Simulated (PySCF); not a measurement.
Isomers of C4H8. Isolated molecules, 0 K electronic values unless said otherwise. One relaxed conformer stands for each flexible species; it need not be the lowest. Strings in code marks are SMILES.

Calculation: CAM-B3LYP-D3(BJ)/def2-TZVP (PySCF). All candidates: neutral, multiplicity 1. Excitations are Tamm–Dancoff values on a coarser integration grid. The basis has no diffuse functions, so Rydberg states are missing or too high.

```json
{
 "S1 excitation (TDA)": "7.37 eV",
 "dipole_moment": "0.56 D",
 "HOMO": "-8.39 eV"
}
```

Problem. Name which member has these values.
A. `C/C=C\C`
B. `C=C(C)C`
C. `C1CCC1`
D. `CC1CC1`

Solution. B, `C=C(C)C`. The others give `C1CCC1`: 8.79 eV, 0.00 D, -9.99 eV; `C/C=C\C`: 7.29 eV, 0.22 D, -8.25 eV; `CC1CC1`: 8.30 eV, 0.14 D, -9.30 eV
